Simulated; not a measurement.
Input for the program: U-CCSD(T)/cc-pV(T+d)Z on H2S (SMILES S), a point of a bond scan (R = 4.296 Å). Files ending in .json are basis or fitting sets from the Basis Set Exchange.

Input:
```yaml
crystal:
  periodic: [false, false, false]
  atoms:
    - {symbol: S, position_ang: [-0.00036763, 0.10310938, 0.00000000]}
    - {symbol: H, position_ang: [-3.09457790, -2.87751078, 0.00000000]}
    - {symbol: H, position_ang: [0.97319039, -0.82141573, 0.00000000]}
basis:
  gaussian:
    orbitals: cc-pV_T+d_Z.json
correlation: {method: ccsd_t, electrons: outside_noble_gas}
scf: {omitted_lower_state_checks: [cluster_reference]}
magnetization: {spin_polarized: true, initial_magnetization: 0}
```

Task: Predict the final total energy.

Result: -398.7889 hartree (reference determinant -398.6060, T1 diagnostic 0.010). Its determinant has ⟨S²⟩ = 1.01, a mixture of spin states.

Task: How many basis functions does it have, and what does it roughly cost on one machine?

Result: 67 functions; about 8 core-seconds (a rough figure).
